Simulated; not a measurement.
**Smallest direct gap on the k points sampled of FeS₂ (Pnnm, No. 58) at several levels of theory**

No measured value is used here.

```csv
level (code),value (eV),cell (Å³/atom)
LDA,1.24,12.69
dielectric-dependent PBEsol hybrid,1.71,12.98
HSE06,3.20,13.56
PBE0,[?],12.98
```

**Question.** Complete the blanks.

**Answer.** 
- PBE0, value (eV): 3.35

At these levels the smallest gap is indirect and lower: LDA 0.91, dielectric-dependent PBEsol hybrid 1.30, HSE06 2.59, PBE0 2.77 eV. Computed values are for a static lattice. The crystal itself was run without spin with LDA, dielectric-dependent PBEsol hybrid, HSE06, PBE0; a magnetic state was not tried in these runs. The dielectric-dependent PBEsol hybrid took an exact-exchange fraction of 0.050 (1/ε∞ as computed). Values are at the level's own relaxed cell; dielectric-dependent PBEsol hybrid at the PBEsol cell; PBE0 at the PBEsol cell. Cutoffs and k meshes differ between the levels. The program's density-functional and Hartree–Fock values are scalar-relativistic unless marked +SOC, with PAW data made under PBE.
